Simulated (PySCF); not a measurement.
PySCF input (M06-2X/def2-TZVPD):

```python
from pyscf import gto, scf, dft

mol = gto.M(
    atom='''
    C     0.00514113   -0.00331061    1.49779011
    C     0.00056548    0.02470296    0.18925168
    H     0.01030878   -0.74888768    2.27760864
    C    -0.00643171    1.31181270   -0.59526904
    H    -0.00709440    2.18033142    0.06039938
    H     0.87060517    1.36572641   -1.24685854
    H    -0.88825279    1.35983653   -1.24083432
    C     0.00198932   -1.24513478   -0.63655897
    H     0.00711454   -2.13749620   -0.01263847
    H    -0.88090288   -1.27691550   -1.28146295
    H     0.88063626   -1.27101664   -1.28749636
    ''',
    basis='def2-tzvpd',
    charge=0,
    spin=1,
    verbose=4,
)

mf = dft.UKS(mol, xc='m062x').density_fit(auxbasis='def2-universal-jkfit')
mf.grids.level = 4
mf.conv_tol = 1e-9
mf.max_cycle = 100
mf.max_memory = 1500
mf.kernel()
if not mf.converged:
    mf = mf.newton()
    mf.kernel(mf.make_rdm1())
for _ in range(2):
    mo, _, stable, _ = mf.stability(return_status=True)
    if stable:
        break
    mf.kernel(mf.make_rdm1(mo, mf.mo_occ))
mf.analyze()
```

End of the output:

```
Extra cycle  E= -156.511827059962  delta_E= -1.27e-11  |g|= 2.5e-06  |ddm|= 4.09e-05
converged SCF energy = -156.511827059962  <S^2> = 0.76454048  2S+1 = 2.014488
uhf_internal: lowest eigs of H = [0.19603087 0.28346738 0.36493476]
<class 'pyscf.df.df_jk.DFUKS'> wavefunction is stable in the internal stability analysis
**** SCF Summaries ****
Total Energy =                        -156.511827059962229
Nuclear Repulsion Energy =             112.089830003169013
One-electron Energy =                 -430.631218223069311
Two-electron Energy =                  162.029561159938027
Two-electron Coulomb Energy =          186.222257261291190
DFT Exchange-Correlation Energy =      -24.192696101353164
HOMO-LUMO gap [eV] =                     6.643743973992038
**** MO energy ****
                             alpha | beta                alpha | beta
MO #1   energy= -10.5500543326392  | -10.5508427010648  occ= 1 | 1
MO #2   energy= -10.5456750682288  | -10.5366023513105  occ= 1 | 1
MO #3   energy= -10.5353454772514  | -10.5343059349385  occ= 1 | 1
MO #4   energy= -10.5319108327808  | -10.5312100569251  occ= 1 | 1
MO #5   energy= -0.913038464350631 | -0.904010597201403 occ= 1 | 1
MO #6   energy= -0.788631135098628 | -0.785703896518619 occ= 1 | 1
MO #7   energy= -0.770235152350477 | -0.746600731048229 occ= 1 | 1
MO #8   energy= -0.601231449707534 | -0.585577786240478 occ= 1 | 1
MO #9   energy= -0.52713051446444  | -0.521321152759944 occ= 1 | 1
MO #10  energy= -0.504731103028894 | -0.505093814301859 occ= 1 | 1
MO #11  energy= -0.49450705378921  | -0.479168869287065 occ= 1 | 1
MO #12  energy= -0.454171843056186 | -0.454083673215358 occ= 1 | 1
MO #13  energy= -0.439650132142673 | -0.4332052672972   occ= 1 | 1
MO #14  energy= -0.423334243328751 | -0.417016187956547 occ= 1 | 1
MO #15  energy= -0.320478171311322 | -0.301476543558184 occ= 1 | 1
MO #16  energy= -0.28533051444801  | -0.0411774246675414 occ= 1 | 0
MO #17  energy= 0.0181157492444122 | 0.0179029430973152 occ= 0 | 0
MO #18  energy= 0.0432529873472843 | 0.0431815245720436 occ= 0 | 0
MO #19  energy= 0.0474959738041391 | 0.0532899239173814 occ= 0 | 0
MO #20  energy= 0.049324458167056  | 0.0568066868594913 occ= 0 | 0
MO #21  energy= 0.0720277761668619 | 0.0733940417014821 occ= 0 | 0
MO #22  energy= 0.0957604569177149 | 0.0919312277869073 occ= 0 | 0
MO #23  energy= 0.100261573539834  | 0.0961944549090702 occ= 0 | 0
MO #24  energy= 0.102558161429853  | 0.101164114018117  occ= 0 | 0
MO #25  energy= 0.127255576144057  | 0.120338832748693  occ= 0 | 0
MO #26  energy= 0.129386152027586  | 0.129308590397713  occ= 0 | 0
MO #27  energy= 0.140145737366518  | 0.141261437958728  occ= 0 | 0
MO #28  energy= 0.148058327667848  | 0.147335253105658  occ= 0 | 0
MO #29  energy= 0.158040651324723  | 0.148893176221827  occ= 0 | 0
MO #30  energy= 0.162989831335713  | 0.162197975782911  occ= 0 | 0
MO #31  energy= 0.183484587009912  | 0.176108490056864  occ= 0 | 0
MO #32  energy= 0.189412116922698  | 0.18605519289998   occ= 0 | 0
MO #33  energy= 0.21124694566992   | 0.193979592407202  occ= 0 | 0
MO #34  energy= 0.223219951385846  | 0.207913010885164  occ= 0 | 0
MO #35  energy= 0.231983361108452  | 0.229906964659724  occ= 0 | 0
MO #36  energy= 0.235206752085864  | 0.234751294644594  occ= 0 | 0
MO #37  energy= 0.246600502648564  | 0.243828415980152  occ= 0 | 0
MO #38  energy= 0.258485274839268  | 0.256558376566929  occ= 0 | 0
MO #39  energy= 0.26330781008057   | 0.25775873934169   occ= 0 | 0
MO #40  energy= 0.274222245681733  | 0.264024025018932  occ= 0 | 0
MO #41  energy= 0.277064221103424  | 0.27565992637946   occ= 0 | 0
MO #42  energy= 0.279010100021659  | 0.278486263317881  occ= 0 | 0
MO #43  energy= 0.294859900689233  | 0.287047133607456  occ= 0 | 0
MO #44  energy= 0.296421536816781  | 0.294764942716756  occ= 0 | 0
MO #45  energy= 0.301318097207384  | 0.296194796597902  occ= 0 | 0
MO #46  energy= 0.306916664457434  | 0.301423296895237  occ= 0 | 0
MO #47  energy= 0.308871364206611  | 0.306355912475423  occ= 0 | 0
MO #48  energy= 0.314443187880194  | 0.314586279853621  occ= 0 | 0
MO #49  energy= 0.316339273285045  | 0.315593032719067  occ= 0 | 0
MO #50  energy= 0.324275534892039  | 0.323489434120472  occ= 0 | 0
MO #51  energy= 0.346684248942071  | 0.332776141123699  occ= 0 | 0
MO #52  energy= 0.355169542433636  | 0.340022747984906  occ= 0 | 0
MO #53  energy= 0.355909598555438  | 0.354524014399196  occ= 0 | 0
MO #54  energy= 0.36069236454954   | 0.354623381519325  occ= 0 | 0
MO #55  energy= 0.384203477746287  | 0.380611219495639  occ= 0 | 0
MO #56  energy= 0.395395477027733  | 0.380986062129366  occ= 0 | 0
MO #57  energy= 0.40805871619418   | 0.402697205339309  occ= 0 | 0
MO #58  energy= 0.417573829645644  | 0.41541625285442   occ= 0 | 0
MO #59  energy= 0.419321076812998  | 0.41757876561529   occ= 0 | 0
MO #60  energy= 0.422071231658294  | 0.420310829602776  occ= 0 | 0
MO #61  energy= 0.426856391029725  | 0.421266171104552  occ= 0 | 0
MO #62  energy= 0.43434738265921   | 0.433719954636009  occ= 0 | 0
MO #63  energy= 0.449516991006584  | 0.444376360976461  occ= 0 | 0
MO #64  energy= 0.466110604580521  | 0.445111558221171  occ= 0 | 0
MO #65  energy= 0.468801274971818  | 0.461135861466388  occ= 0 | 0
MO #66  energy= 0.474647205935593  | 0.464716751472705  occ= 0 | 0
MO #67  energy= 0.48756856086001   | 0.475354580852127  occ= 0 | 0
MO #68  energy= 0.491405234111867  | 0.484728058718285  occ= 0 | 0
MO #69  energy= 0.517230209769749  | 0.500662815569144  occ= 0 | 0
MO #70  energy= 0.522946514510667  | 0.518050271721468  occ= 0 | 0
MO #71  energy= 0.534675636620217  | 0.533495517878627  occ= 0 | 0
MO #72  energy= 0.54963807014074   | 0.546416781063776  occ= 0 | 0
MO #73  energy= 0.553267758285583  | 0.548768775028853  occ= 0 | 0
MO #74  energy= 0.581325483623984  | 0.584782997545167  occ= 0 | 0
MO #75  energy= 0.602920421677875  | 0.594395248564597  occ= 0 | 0
MO #76  energy= 0.605436670103686  | 0.601373520365323  occ= 0 | 0
MO #77  energy= 0.617881870391859  | 0.609196663864597  occ= 0 | 0
MO #78  energy= 0.642283970830808  | 0.638911444827787  occ= 0 | 0
MO #79  energy= 0.644282249036163  | 0.641560334649613  occ= 0 | 0
MO #80  energy= 0.675478485088136  | 0.677430826044954  occ= 0 | 0
MO #81  energy= 0.683351200433556  | 0.683495895523387  occ= 0 | 0
MO #82  energy= 0.697149297242545  | 0.694569198570317  occ= 0 | 0
MO #83  energy= 0.715681372048754  | 0.710380677108906  occ= 0 | 0
MO #84  energy= 0.724450760070028  | 0.724578746459304  occ= 0 | 0
MO #85  energy= 0.728268068046068  | 0.725540447674209  occ= 0 | 0
MO #86  energy= 0.74578062461873   | 0.742263506921913  occ= 0 | 0
MO #87  energy= 0.756259449064696  | 0.748621366571888  occ= 0 | 0
MO #88  energy= 0.7633774980746    | 0.762440859029925  occ= 0 | 0
MO #89  energy= 0.764414586032961  | 0.76277962840553   occ= 0 | 0
MO #90  energy= 0.767250141597235  | 0.765549286368316  occ= 0 | 0
MO #91  energy= 0.779551884876952  | 0.769759757616728  occ= 0 | 0
MO #92  energy= 0.800443715454902  | 0.786394549088395  occ= 0 | 0
MO #93  energy= 0.830772208154062  | 0.827908992765316  occ= 0 | 0
MO #94  energy= 0.854975954210396  | 0.856523524666507  occ= 0 | 0
MO #95  energy= 0.912657239097718  | 0.912969877681639  occ= 0 | 0
MO #96  energy= 0.916840139315512  | 0.918251221911012  occ= 0 | 0
MO #97  energy= 0.924781751207139  | 0.931422848961815  occ= 0 | 0
MO #98  energy= 0.972050012467432  | 0.970074334099378  occ= 0 | 0
MO #99  energy= 0.990847971478319  | 0.991683526733649  occ= 0 | 0
MO #100 energy= 1.05914640549234   | 1.05477573563794   occ= 0 | 0
MO #101 energy= 1.07097763140503   | 1.07464237065526   occ= 0 | 0
MO #102 energy= 1.11432151781172   | 1.11444995737244   occ= 0 | 0
MO #103 energy= 1.12606728887471   | 1.12738952124151   occ= 0 | 0
MO #104 energy= 1.15813098186986   | 1.15827806089857   occ= 0 | 0
[...]
```
